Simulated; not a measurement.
# Abstraction of F: C3H6F2 + SiH3(SiH2) → C3H6F + SiH2(SiH3)F

Species: C3H6F2 `CC(F)CF`, singlet; SiH3(SiH2), doublet; C3H6F `C[CH]CF`, doublet; SiH2(SiH3)F, singlet. A radical takes F: the energy is the difference in strength between the C–F bond broken and the Si–F bond made.

Shapes, held fixed at every level: PBE0-D4/def2-TZVP. Flexible molecules stand in one conformer, not always the lowest. Programs: an electronic-structure code. The zero-point and thermal change to 298 K, harmonic and unscaled (PBE0-D4/def2-TZVP), is -5.0 kJ/mol.

```tsv
level	kind	ΔH(298 K) (kJ/mol)	less CCSD(T)/CBS estimate	core time (sum over the molecules)
HF/def2-SVP	Hartree–Fock	-133.9	+3.6	–
PBE-D4/def2-TZVPP	GGA	-120.6	+16.9	22 s
r2SCAN-D4/def2-TZVPP	meta-GGA	-136.5	+1.0	44 s
B3LYP-D4/def2-TZVPP	global hybrid	-138.8	-1.3	33 s
wB97X-V/def2-TZVPP	range-separated hybrid	-133.8	+3.7	69 s
B2PLYP/def2-TZVPP	double hybrid	-140.2	-2.7	40 s
MP2/def2-SVP	perturbation theory	-107.1	+30.4	–
CCSD(T)/CBS estimate	coupled cluster or CI	-137.5	0.0	17 min
```

The highest level, CCSD(T)/CBS estimate, gives ΔH(298 K) = -137.5 kJ/mol; the levels span -140.2 to -107.1. The column of differences is taken from that level and isn't an error. No measured value is set beside it here. Open shells run unrestricted unless RO is named. The CBS estimate extrapolates MP2 from def2-TZVPP and def2-QZVPP and adds CCSD(T) − MP2 in the triple-zeta set, cores frozen. Core time is wall time times threads, on shared x86 and Arm servers, and rough.

Time and hardware: 28 of the runs behind this (inputs of 7 to 11 atoms) took 1.1 to 93 s of wall time each (median 3.4 s), on 2 to 4 threads (processor not recorded). Of these: PBE-D4/def2-TZVPP single point (4 runs), 1.2 to 3.9 s each; CCSD(T)/def2-SVP single point (4 runs), 1.1 to 3.8 s each; r2SCAN-D4/def2-TZVPP single point (4 runs), 2.2 to 9 s each; PBE0-D4/def2-TZVP vibrational analysis (4 runs), 40 to 93 s each. This isn't a like-for-like benchmark. The program was a development build.
